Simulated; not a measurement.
The input, for the program:

```yaml
crystal:
  periodic: [false, false, false]
  atoms:
    - {symbol: O, position_ang: [0.000000, 0.000000, 0.487924]}
    - {symbol: Mg, position_ang: [0.000000, 0.000000, -2.666723]}
    - {symbol: H, position_ang: [0.000000, 0.000000, 2.178799]}
basis:
  gaussian: {orbitals: 6-31G, point_charges: [{charge: 1.00, position_ang: [4.712, 0.203, -0.543]}]}
magnetization: {spin_polarized: false, initial_magnetization: 1}
correlation: {method: mp2, electrons: valence}
output: {forces: true}
```

```sh
$ dft run in.yaml --threads 1 --pin off --events-out ev --progress --plain --max-ram 2393MiB
```

Output:

```
239 factors; integrals over basis functions are off by at most 3.2e-4 eV
mean field evaluation 1: about -7467.7037 eV, gradient 5.4e1 eV
mean field evaluation 2: about -7467.7043 eV, gradient 5.4e1 eV
mean field evaluation 4: about -7472.8129 eV, gradient 3.4e1 eV
mean field evaluation 8: about -7476.2959 eV, gradient 4.7e-1 eV
mean field evaluation 16: about -7476.3019 eV, gradient 1.2e-6 eV
mean field evaluation 32: about -7478.2209 eV, gradient 3.2e0 eV
mean field evaluation 64: about -7478.3305 eV, gradient 5.3e-1 eV
mean field evaluation 96: about -7476.8282 eV, gradient 2.1e-1 eV
mean field evaluation 128: about -7478.2921 eV, gradient 4.7e-2 eV
mean field -7478.33403722 eV, -274.8237068710 hartree, gradient 2.4e-6 eV, S^2 0.750000; 15 other end points of the search recorded, 0 dependent functions left out
mean field evaluation 160: about -7479.9065 eV, gradient 2.4e-1 eV
unrestricted determinant -7479.92872543 eV, -274.8823105816 hartree, S^2 1.5475
2 core orbitals not correlated: weight in the atoms' cores, before any rotation towards them, 1.000 or more for the frozen orbitals, at most 0.000 for the correlated occupied ones
reference -7478.33403722 eV, -274.8237068710 hartree; 9, 8 occupied and 13, 14 virtual orbitals, 239 factors
second order -3.85779962 eV of doubles, -0.01865900 eV of singles
the calculation of the forces begins
Total energy: -7482.21049584 eV, -274.9661640977 hartree
Atom 0 at     0.000000     0.000000     0.487924 Å, force     0.141983     0.006117     4.117977 eV/Å
Atom 1 at     0.000000     0.000000    -2.666723 Å, force     0.072021     0.003103     0.090011 eV/Å
Atom 2 at     0.000000     0.000000     2.178799 Å, force    -0.092388    -0.003980    -4.153226 eV/Å
Dipole moment:    -0.371817    -0.016018     0.300829 e Å
```

Forces (eV/Å):
```
O    0.142  0.006  4.118
Mg   0.072  0.003  0.090
H   -0.092 -0.004 -4.153
```

Ran on 1 thread of Arm Neoverse V1, shared host: 0.83 s wall, 0.17 GiB peak host memory.
